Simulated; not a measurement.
Results of PBE (plane waves, PAW) for fcc Ir.

A relaxed, unreconstructed slab of the (210) face has 20 atoms, two equal faces of 16.759 Å² each and an energy of -238699.8000 eV. A bulk cell of 10 atoms with the same orientation and in-plane k mesh has -119353.1174 eV. Energies are extrapolated to zero smearing.

Settings: plane-wave cutoff 500 eV, 16×16×1 k mesh (along the axes of the cell as run), Fermi–Dirac smearing 0.1 eV, scalar-relativistic PAW data made under PBE.

Worked out: γ = (E_slab − N E_bulk per atom)/2A = [-238699.8000 − 20 × (-119353.1174/10)]/(2 × 16.759) = 0.1920 eV/Å². With 16.022 J/m² per eV/Å² this is 3.08 J/m², or 3.22 eV per surface cell and face.
